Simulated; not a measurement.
Zinc-blende HgTe was calculated with r²SCAN0 (plane waves, PAW).

Settings: plane-wave cutoff 520 eV, 8×8×8 k mesh, Fermi–Dirac smearing 0.01 eV, scalar-relativistic PAW data made under PBE.

On both sides of the equilibrium volume: at 33.759 Å³/atom the pressure is 1.21 GPa and the direct gap at Γ 0.675 eV; at 35.491 Å³/atom they are -1.04 GPa and 0.507 eV. The fitted bulk modulus is 44.9 GPa.

### Question
Work out the volume deformation potential of this gap and its pressure coefficient, in two ways.

### Answer
a_V = dE_g/d ln V = (0.507 − 0.675)/ln(35.491/33.759) = -3.36 eV. Since dP = −B d ln V, dE_g/dP = −a_V/B = 75 meV/GPa. Straight from the pressures: (0.675 − 0.507)/(1.21 − (-1.04)) = 75 meV/GPa. At this level and over this range the gap at Γ widens under pressure.

Real HgTe is a zero-gap semimetal with inverted bands: its s-like level at Γ lies below the p-like valence top. The open gap here, with the s-like level above, is a miss of this calculation. Spin–orbit coupling is not included; with these elements it can move the gap by several tenths of an eV or more.

The program is a code for electronic structure.
